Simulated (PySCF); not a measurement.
# Solvent effects on NMR parameters

Atom-mapped SMILES (the numbers label the heavy atoms): `[CH:1]#[C:2][C:3]#[C:4][C:5]#[CH:6]` (H(Xn): hydrogen on atom n).

GIAO PBE0/pcSseg-1 in PySCF 2.14.0 with density-fitted response routines on one PBE0-D3(BJ)/def2-SVP conformer, non-relativistic, equivalent nuclei averaged. Solvents enter as an IEF-PCM continuum (chloroform with ε = 4.7, dichloromethane with ε = 8.9) around the gas-phase geometry. Shifts are referred to TMS computed in the same medium.

Gas phase, δ in ppm: C2/C5 73.4, C1/C6 69.6, C3/C4 64.3, H(C1)/H(C6) 1.59. Dipole moment 0.00 D.

Problem. How does each δ change in the continuum?

Solution. 
| atoms | environment | Δδ, chloroform | Δδ, dichloromethane |
| --- | --- | --- | --- |
| C2/C5 | alkyne carbon | -0.5 | -0.7 |
| C1/C6 | terminal alkyne carbon | +4.0 | +4.9 |
| C3/C4 | alkyne carbon | +0.2 | +0.2 |
| H(C1)/H(C6) | hydrogen on a terminal alkyne carbon | +0.50 | +0.60 |

Changes are relative to the gas phase.

Problem. Which nuclei move most (in ppm), and what does the model miss?

Solution. C1/C6 (terminal alkyne carbon, +4.9 ppm) in dichloromethane. A continuum only polarises the solute; specific hydrogen bonds, the anisotropy of aromatic solvents and changes of geometry or conformer are outside it.

Run times: 3 timed runs behind this (PBE0/pcSseg-1 NMR shielding; inputs of 8 atoms) needed 6.7 to 9.3 s of wall time each, on one thread (processor not recorded).
